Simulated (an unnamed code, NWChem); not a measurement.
C4H10S (1-butanethiol): a line through the functionals

The species is C4H10S (15 atoms), meant as a singlet with charge 0. As SMILES, `CCCCS`. The shape is that of a PBE0-D4/def2-TZVP optimisation. This is one conformer, not always the lowest.

The electronic atomisation energy y, in eV, basis 6-31G(d); a is the functional's share of exact exchange. Programs: unnamed code, NWChem 7.3.0.

```
functional  program     a  y (eV)
      TPSS   NWChem     0   59.26
       PBE  unnamed     0   59.81
     B3LYP  unnamed   0.2   58.55
      PBE0  unnamed  0.25       ?
     BHLYP  unnamed   0.5   57.35
```

Fit y = c + s·a to the known rows and predict PBE0.


1. Means of the 4 rows: a = 0.1750, y = 58.742.
2. Σ(Δa)² = 0.1675, Σ(Δa·Δy) = -0.73475, so the slope is -0.73475/0.1675 = -4.3866.
3. Intercept: 58.742 − (-4.3866) × 0.1750 = 59.510. The largest residual of the fit is 0.30.
4. PBE0: 59.510 + (-4.3866) × 0.25 = 58.41 eV.

The run gave 59.12 eV, so the prediction is off by -0.71 eV, more than the scatter of the fit. The rows mix families of semi-local functionals, which the line can't see.

Wall-clock times: unnamed code (16 runs), 0.08 to 6.6 s each on one thread of AMD EPYC 9R45 (Zen 5). The times give a sense of scale. The hosts were shared, so the times are rough. The unnamed code was a development build.
